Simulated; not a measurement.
Program: an electronic-structure code.

Input:

```yaml
crystal:
  periodic: [false, false, false]
  atoms:
    - { symbol: H, position_ang: [-0.7494, -0.287, 0.0495] }
    - { symbol: C, position_ang: [0.3438, 0.1661, -0.6809] }
    - { symbol: "N", position_ang: [1.2277, 0.8972, 0.1125] }
    - { symbol: S, position_ang: [-2.1306, -0.8461, 1.0487] }
    - { symbol: H, position_ang: [-0.1181, 0.7693, -1.4526] }
    - { symbol: H, position_ang: [0.7867, -0.744, -1.0627] }
    - { symbol: H, position_ang: [1.6677, 0.368, 0.8519] }
    - { symbol: H, position_ang: [0.8609, 1.7765, 0.4467] }
    - { symbol: H, position_ang: [-1.8888, -2.1, 0.6869] }
magnetization:
  spin_polarized: true
  initial_magnetization: 1
basis:
  gaussian: { orbitals: "6-31G*" }
hamiltonian:
  xc: hf
md:
  timestep: -0.5
  n_steps: 25
  ensemble: nve
  temperature: 1000.0
  initial_velocities: maxwell_boltzmann
  seed: 375973
```

Command:

```bash
$ dft run input.yaml --threads 1 --pin off --max-ram 2048MiB --backend cpu --events-out ev --progress --plain --runs-dir out
```

Problem. Does this input run?

Solution. The input was rejected before any iteration.

```
Error: invalid value for `md.timestep`: must be finite and > 0; got -0.5 fs
```

The run behind this (9 atoms in its input) lasted 0.03 s of wall time on one thread of Arm Neoverse V1. The host was shared with other jobs. The program was a development build.
